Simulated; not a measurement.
## Nudged elastic band run: BH8NSi

Input file:

```yaml
crystal:
  periodic: [false, false, false]
  atoms:
    - { symbol: B, position_ang: [-0.134373, -0.89471, -0.595873] }
    - { symbol: H, position_ang: [-0.113563, -1.77758, 0.216554] }
    - { symbol: "N", position_ang: [0.992523, -0.091423, -0.743659] }
    - { symbol: H, position_ang: [1.83788, -0.215962, -0.205342] }
    - { symbol: H, position_ang: [1.049201, 0.66415, -1.41111] }
    - { symbol: H, position_ang: [-1.092926, -0.679582, -1.286052] }
    - { symbol: Si, position_ang: [0.373341, 2.750348, 1.418187] }
    - { symbol: H, position_ang: [0.26532, 3.997269, 2.225881] }
    - { symbol: H, position_ang: [1.480474, 2.912938, 0.434589] }
    - { symbol: H, position_ang: [-0.905587, 2.517043, 0.69741] }
    - { symbol: H, position_ang: [0.67221, 1.605811, 2.319215] }
basis:
  gaussian: { orbitals: "6-31G*" }
hamiltonian:
  xc: pbe0
neb:
  order_check: false
  images: 5
  f_tol: 0.05
  max_iterations: 60
  final_atoms:
    - { symbol: B, position_ang: [0.24813792, 0.64796791, -0.44251564] }
    - { symbol: H, position_ang: [-0.37540058, -1.18177565, 2.7388694] }
    - { symbol: "N", position_ang: [1.30347127, 0.32527824, -1.28806051] }
    - { symbol: H, position_ang: [1.39466675, -0.57633823, -1.73726683] }
    - { symbol: H, position_ang: [2.05339589, 0.96192655, -1.51784923] }
    - { symbol: H, position_ang: [-0.5847549, -0.19601805, -0.2500843] }
    - { symbol: Si, position_ang: [0.15332372, 2.47465442, 0.42095861] }
    - { symbol: H, position_ang: [0.25828553, 2.38965591, 1.91104928] }
    - { symbol: H, position_ang: [1.2580815, 3.3761442, -0.04173553] }
    - { symbol: H, position_ang: [-1.13425204, 3.17373355, 0.12299439] }
    - { symbol: H, position_ang: [-0.15045505, -0.60692684, 3.15344035] }
  initial_path:
    images:
      - { positions_ang: [[-0.134373, -0.89471, -0.595873], [-0.113563, -1.77758, 0.216554], [0.992523, -0.091423, -0.743659], [1.83788, -0.215962, -0.205342], [1.049201, 0.66415, -1.41111], [-1.092926, -0.679582, -1.286052], [0.373341, 2.750348, 1.418187], [0.26532, 3.997269, 2.225881], [1.480474, 2.912938, 0.434589], [-0.905587, 2.517043, 0.69741], [0.67221, 1.605811, 2.319215]] }
      - { positions_ang: [[-0.07988743, -0.59714232, -0.40776788], [-0.08766251, -1.19382183, 0.64666281], [1.12923987, -0.050125, -0.74537725], [1.85699409, -0.43513511, -0.46835644], [1.31597506, 0.76343416, -1.27199038], [-1.05370198, -0.4562881, -1.08059513], [0.26993159, 2.54046888, 1.18333336], [0.37073509, 3.3815117, 2.1766328], [1.29417608, 2.9174975, 0.2398159], [-1.03422239, 2.56638606, 0.69713037], [0.44292252, 1.35151606, 2.10031184]] }
      - { positions_ang: [[-0.02540186, -0.29957463, -0.21966276], [-0.06176201, -0.61006366, 1.07677162], [1.26595674, -0.008827, -0.7470955], [1.87610818, -0.65430822, -0.73137088], [1.58274912, 0.86271832, -1.13287076], [-1.01447796, -0.2329942, -0.87513826], [0.16652217, 2.33058977, 0.94847971], [0.47615018, 2.7657544, 2.1273846], [1.10787817, 2.922057, 0.0450428], [-1.16285777, 2.61572912, 0.69685074], [0.21363504, 1.09722111, 1.88140868]] }
      - { positions_ang: [[0.02908371, -0.00200695, -0.03155763], [-0.03586152, -0.02630549, 1.50688044], [1.40267362, 0.032471, -0.74881375], [1.89522227, -0.87348134, -0.99438532], [1.84952318, 0.96200248, -0.99375113], [-0.97525395, -0.0097003, -0.66968139], [0.06311276, 2.12071065, 0.71362607], [0.58156528, 2.1499971, 2.07813639], [0.92158025, 2.92661649, -0.14973029], [-1.29149316, 2.66507218, 0.69657111], [-0.01565245, 0.84292617, 1.66250552]] }
      - { positions_ang: [[0.10210178, 0.21465134, -0.16854363], [-0.1490412, -0.41146221, 1.91754342], [1.36960617, 0.13007342, -0.92856267], [1.72837043, -0.77443363, -1.24201249], [1.91748075, 0.96197717, -1.1684505], [-0.8450876, -0.07180622, -0.52981569], [0.09318308, 2.23869191, 0.61607025], [0.47380536, 2.22988337, 2.02244069], [1.03374733, 3.07645906, -0.11373204], [-1.23907945, 2.83462597, 0.50537887], [-0.06058665, 0.35964183, 2.15948379]] }
      - { positions_ang: [[0.17511985, 0.43130962, -0.30552964], [-0.26222089, -0.79661893, 2.32820641], [1.33653872, 0.22767583, -1.10831159], [1.56151859, -0.67538593, -1.48963966], [1.98543832, 0.96195186, -1.34314986], [-0.71492125, -0.13391213, -0.38994999], [0.1232534, 2.35667316, 0.51851443], [0.36604545, 2.30976964, 1.96674498], [1.14591442, 3.22630163, -0.07773378], [-1.18666575, 3.00417976, 0.31418663], [-0.10552085, -0.12364251, 2.65646207]] }
      - { positions_ang: [[0.24813792, 0.64796791, -0.44251564], [-0.37540058, -1.18177565, 2.7388694], [1.30347127, 0.32527824, -1.28806051], [1.39466675, -0.57633823, -1.73726683], [2.05339589, 0.96192655, -1.51784923], [-0.5847549, -0.19601805, -0.2500843], [0.15332372, 2.47465442, 0.42095861], [0.25828553, 2.38965591, 1.91104928], [1.2580815, 3.3761442, -0.04173553], [-1.13425204, 3.17373355, 0.12299439], [-0.15045505, -0.60692684, 3.15344035]] }
```

Command:

```bash
$ dft run input.yaml --threads 1 --pin off --max-ram 2048MiB --backend cpu --events-out ev --progress --plain --runs-dir out
```

Output, in part (warnings, iteration lines, the closing report on the highest movable image, with atoms numbered from 0):

```
NEB end point (image 0): max|allowed force component| = 2.631e-2 eV/Å (the criterion of neb.relax_end_points is 1.000e-2)
NEB end point (image 6): max|allowed force component| = 2.586e-2 eV/Å (the criterion of neb.relax_end_points is 1.000e-2)
NEB iter   1: max|band force component| = 8.927e0 eV/Å  barrier→ = 4.8977 eV  barrier← = 4.4883 eV  Δτ_max = 0.1999 Å  (165 SCF iters)
NEB iter   2: max|band force component| = 2.608e0 eV/Å  barrier→ = 3.6252 eV  barrier← = 3.2158 eV  Δτ_max = 0.2000 Å  (131 SCF iters)
NEB iter   3: max|band force component| = 1.587e0 eV/Å  barrier→ = 2.3690 eV  barrier← = 1.9597 eV  Δτ_max = 0.2000 Å  (126 SCF iters)
NEB iter   4: max|band force component| = 2.485e0 eV/Å  barrier→ = 2.1046 eV  barrier← = 1.6953 eV  Δτ_max = 0.0999 Å  (121 SCF iters)
NEB iter   5: max|band force component| = 9.151e-1 eV/Å  barrier→ = 1.8118 eV  barrier← = 1.4025 eV  Δτ_max = 0.1973 Å  (116 SCF iters)
NEB iter   6: max|band force component| = 7.346e-1 eV/Å  barrier→ = 1.5027 eV  barrier← = 1.0933 eV  Δτ_max = 0.1990 Å  (116 SCF iters)
NEB iter   7: max|band force component| = 5.700e-1 eV/Å  barrier→ = 1.2543 eV  barrier← = 0.8450 eV  Δτ_max = 0.2000 Å  (120 SCF iters)
NEB iter   8: max|band force component| = 6.278e-1 eV/Å  barrier→ = 1.1325 eV  barrier← = 0.7232 eV  Δτ_max = 0.0999 Å  (122 SCF iters)
NEB iter   9: max|band force component| = 5.404e-1 eV/Å  barrier→ = 1.0925 eV  barrier← = 0.6831 eV  CI = image 3  Δτ_max = 0.0995 Å  (113 SCF iters)
NEB iter  10: max|band force component| = 7.058e-1 eV/Å  barrier→ = 1.2073 eV  barrier← = 0.7980 eV  CI = image 3  Δτ_max = 0.0991 Å  (117 SCF iters)
NEB iter  11: max|band force component| = 8.208e-1 eV/Å  barrier→ = 1.3519 eV  barrier← = 0.9425 eV  CI = image 3  Δτ_max = 0.1963 Å  (114 SCF iters)
NEB iter  12: max|band force component| = 1.154e0 eV/Å  barrier→ = 1.7094 eV  barrier← = 1.3001 eV  CI = image 3  Δτ_max = 0.1990 Å  (117 SCF iters)
NEB iter  13: max|band force component| = 1.048e0 eV/Å  barrier→ = 1.7327 eV  barrier← = 1.3233 eV  CI = image 3  Δτ_max = 0.1032 Å  (114 SCF iters)
NEB iter  14: max|band force component| = 4.488e-1 eV/Å  barrier→ = 1.6498 eV  barrier← = 1.2404 eV  CI = image 3  Δτ_max = 0.0847 Å  (116 SCF iters)
NEB iter  15: max|band force component| = 3.437e-1 eV/Å  barrier→ = 1.6330 eV  barrier← = 1.2236 eV  CI = image 3  Δτ_max = 0.0576 Å  (118 SCF iters)
NEB iter  16: max|band force component| = 2.115e-1 eV/Å  barrier→ = 1.6281 eV  barrier← = 1.2188 eV  CI = image 3  Δτ_max = 0.0639 Å  (113 SCF iters)
NEB iter  17: max|band force component| = 1.543e-1 eV/Å  barrier→ = 1.6203 eV  barrier← = 1.2109 eV  CI = image 3  Δτ_max = 0.0392 Å  (112 SCF iters)
NEB iter  18: max|band force component| = 1.865e-1 eV/Å  barrier→ = 1.6143 eV  barrier← = 1.2050 eV  CI = image 3  Δτ_max = 0.0196 Å  (108 SCF iters)
NEB iter  19: max|band force component| = 1.550e-1 eV/Å  barrier→ = 1.6129 eV  barrier← = 1.2035 eV  CI = image 3  Δτ_max = 0.0392 Å  (106 SCF iters)
NEB iter  20: max|band force component| = 8.597e-2 eV/Å  barrier→ = 1.6110 eV  barrier← = 1.2016 eV  CI = image 3  Δτ_max = 0.0537 Å  (110 SCF iters)
NEB iter  21: max|band force component| = 5.596e-2 eV/Å  barrier→ = 1.6105 eV  barrier← = 1.2011 eV  CI = image 3  Δτ_max = 0.0262 Å  (112 SCF iters)
NEB iter  22: max|band force component| = 3.352e-2 eV/Å  barrier→ = 1.6103 eV  barrier← = 1.2009 eV  CI = image 3  Δτ_max = 0.0000 Å  (223 SCF iters)
Total energy: -10165.99077327 eV, -373.5932701618 hartree
Atom 0 at     0.200919     0.311651     0.068446 Å, force    -0.033746    -0.002073    -0.000166 eV/Å
Atom 1 at    -0.218651    -0.575358     0.908122 Å, force    -0.000180    -0.006833     0.014163 eV/Å
Atom 2 at     1.599087    -0.007094    -0.294891 Å, force     0.026031    -0.003919     0.017425 eV/Å
Atom 3 at     1.698204    -0.879233    -0.800534 Å, force    -0.002153    -0.001146    -0.010640 eV/Å
Atom 4 at     2.060039     0.713199    -0.836153 Å, force     0.002641     0.001362    -0.009824 eV/Å
Atom 5 at    -0.807144     0.288600    -0.605312 Å, force     0.001993    -0.000807    -0.000426 eV/Å
Atom 6 at     0.012150     2.261551     0.751813 Å, force    -0.002293     0.018081     0.006296 eV/Å
Atom 7 at     0.887886     2.654249     1.893522 Å, force    -0.001354    -0.000777     0.001900 eV/Å
Atom 8 at     0.442029     3.057680    -0.434157 Å, force     0.001995    -0.000813     0.000335 eV/Å
Atom 9 at    -1.394275     2.614654     1.094742 Å, force     0.001189    -0.000424    -0.001758 eV/Å
Atom 10 at    -0.055744     0.348402     1.324203 Å, force     0.005877    -0.002648    -0.017304 eV/Å
Dipole moment:    -0.055454    -0.112873    -0.045680 e Å
```

The forces met the threshold. Neighbouring images differ by up to 1.4 eV, so the band resolves the path poorly. A vibrational analysis at the climbing image gives one clearly imaginary mode, 779i cm⁻¹: a first-order saddle point. The orbitals stay closed-shell, which can raise the energy where a bond breaks towards radicals; this wasn't checked here.

Final band (atoms are numbered from 1 in the order of the input):

```
image  path coordinate (Å)  energy (eV)  B1–H2 (Å)  Si7–H11 (Å)  B1–Si7 (Å)
    0                 0.00         0.00       1.20         1.49        4.20
    1                 1.81         0.03       1.20         1.49        3.91
    2                 3.61         0.18       1.20         1.49        3.12
    3                 5.42         1.61       1.29         2.00        2.07
    4                 6.90         0.57       2.41         2.87        2.02
    5                 8.38         0.45       3.08         3.64        2.03
    6                 9.86         0.41       3.72         4.13        2.02
```

The run took 2.4 min on 1 thread of Intel(R) Xeon(R) 6975P-C (Granite Rapids) (shared host), peak memory 0.14 GiB.
